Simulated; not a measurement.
A nudged elastic band was laid between two geometries of C$_{4}$H$_{10}$N$_{2}$ (16 atoms, charge 0, multiplicity 1).

Theory: RKS B3LYP/def2-SVP.

```yaml
movable_images: 5
climbing_image: yes
spring: 5.0 eV/Å²
optimiser: quadratic models (default)
start_path: through a guess of the saddle point
force_threshold: 0.03 eV/Å
iteration_limit: 60
end_points: relaxed
```

Initial state:

```xyz
16
Properties=species:S:1:pos:R:3
C -1.861 -0.538 -0.263
C -0.546 -0.847 -0.271
N 0.065 -1.576 -1.286
C 0.388 -0.421 0.837
C 1.231 0.828 0.474
N 0.493 2.061 0.259
H -2.309 -0.043 0.599
H -2.524 -0.818 -1.088
H -0.449 -1.658 -2.157
H 1.055 -1.409 -1.433
H 1.066 -1.259 1.083
H -0.197 -0.203 1.744
H 1.824 0.616 -0.436
H 1.970 0.997 1.275
H -0.259 1.901 -0.415
H 0.029 2.346 1.123
```

Final state:

```xyz
16
Properties=species:S:1:pos:R:3
C -1.861 -0.572 -0.251
C -0.531 -0.790 -0.311
N 0.118 -1.274 -1.446
C 0.404 -0.396 0.809
C 1.244 0.867 0.490
N 0.497 2.098 0.295
H -2.310 -0.119 0.634
H -2.527 -0.838 -1.076
H -0.483 -1.680 -2.157
H 0.941 -1.843 -1.273
H 1.093 -1.236 1.026
H -0.181 -0.225 1.727
H 1.840 0.676 -0.418
H 1.967 1.020 1.310
H -0.191 1.972 -0.449
H -0.042 2.320 1.134
```

Problem. What changes between the two ends?

Solution. No bond is made or broken. The height of N3 over the plane of its neighbours goes from 0.25 to -0.27 Å.

Problem. Give the energies along the band, and the barrier.

Solution. The forces met the threshold. The highest image is number 3 of 0 to 6, 0.021 eV above the first end and 0.037 eV above the last; the last end lies 0.016 eV below the first. A vibrational analysis at the climbing image gives one clearly imaginary mode, 375i cm⁻¹: a first-order saddle point.

```
image  path coordinate (Å)  energy (eV)  height of N3 over the plane of its neighbours (Å)
    0                 0.00        0.000                                               0.25
    1                 0.11        0.002                                               0.22
    2                 0.22        0.013                                               0.13
    3                 0.33        0.021                                               0.02
    4                 0.46        0.008                                              -0.12
    5                 0.60       -0.011                                              -0.22
    6                 0.73       -0.016                                              -0.27
```

Problem. What is the geometry of the highest image?

Solution. 
```xyz
16
Properties=species:S:1:pos:R:3
C -1.869 -0.541 -0.247
C -0.547 -0.820 -0.289
N 0.072 -1.437 -1.357
C 0.395 -0.413 0.822
C 1.232 0.845 0.478
N 0.486 2.074 0.269
H -2.304 -0.062 0.631
H -2.543 -0.810 -1.065
H -0.443 -1.675 -2.192
H 1.063 -1.621 -1.350
H 1.079 -1.252 1.050
H -0.187 -0.221 1.736
H 1.829 0.643 -0.429
H 1.962 1.011 1.289
H -0.245 1.920 -0.428
H -0.005 2.335 1.126
```

Problem. What are the harmonic wavenumbers there?

Solution. 375i, 56, 129, 212, 311, 381, 418, 440, 458, 640, 714, 777, 783, 869, 879, 944, 977, 1026, 1069, 1113, 1160, 1232, 1323, 1360, 1383, 1403, 1427, 1457, 1465, 1610, 1646, 1705, 3010, 3022, 3067, 3093, 3145, 3249, 3474, 3547, 3620, 3744 cm⁻¹.

Run time: 3.8 min on 2 threads of Intel(R) Xeon(R) Platinum 8488C (Sapphire Rapids), with other jobs on the host, peak memory 0.38 GiB.
